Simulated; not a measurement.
Reaction: C3H5N (propa-1,2-dien-1-amine, SMILES C=C=CN) → C3H3 (SMILES [CH]=C=C, doublet) + NH2 (SMILES [NH2], doublet) (the C-N bond breaks)
Each species at its own B3LYP-D3(BJ)/def2-TZVP minimum, one conformer.

Total energies in hartree. Open shells are spin-unrestricted; no spin-orbit coupling. Cores are frozen in correlated methods. No relativity. The UHF reference of C3H3 ([CH]=C=C, doublet) is spin-contaminated (<S^2> up to 0.21 over the pure value in the sets run).

```csv
species,HF/cc-pVTZ,CCSD(T)/cc-pVTZ,HF/cc-pVQZ,CCSD(T)/cc-pVQZ,CCSD(T)/cc-pVDZ,CCSDT(Q)/cc-pVDZ
"1: C3H5N (propa-1,2-dien-1-amine, SMILES C=C=CN)",-170.95317,-171.70213,-170.96514,-171.75367,-171.52365,-171.52623
"2: C3H3 (SMILES [CH]=C=C, doublet)",-115.29335,-115.77806,-115.30065,-115.81044,-115.66330,-115.66591
"3: NH2 (SMILES [NH2], doublet)",-55.58579,-55.79359,-55.59045,-55.81078,-55.73272,-55.73328
```

Task: Work out the bond dissociation energy (enthalpy at 298 K, B3LYP-D3(BJ) rigid-rotor harmonic-oscillator terms) in kcal/mol: take Hartree-Fock from cc-pVQZ, extrapolate the CCSD(T) correlation energy as X^-3 (X = 3, 4), and add CCSDT(Q) - CCSD(T) in cc-pVDZ. The further terms named in the bracket sum to -0.01032 hartree. 1 hartree = 627.51 kcal/mol.

Result: 
Species 1: correlation (64·(-0.78853) - 27·(-0.74896))/37 = -0.81741; step -0.00258; E1 = -170.96514 + (-0.81741) + (-0.00258) = -171.78513
Species 2: correlation (64·(-0.50979) - 27·(-0.48471))/37 = -0.52809; step -0.00261; E2 = -115.30065 + (-0.52809) + (-0.00261) = -115.83135
Species 3: correlation (64·(-0.22033) - 27·(-0.20780))/37 = -0.22947; step -0.00056; E3 = -55.59045 + (-0.22947) + (-0.00056) = -55.82048
-1·E1 +1·E2 +1·E3 -0.01032 = 0.12298 hartree = 77.2 kcal/mol.
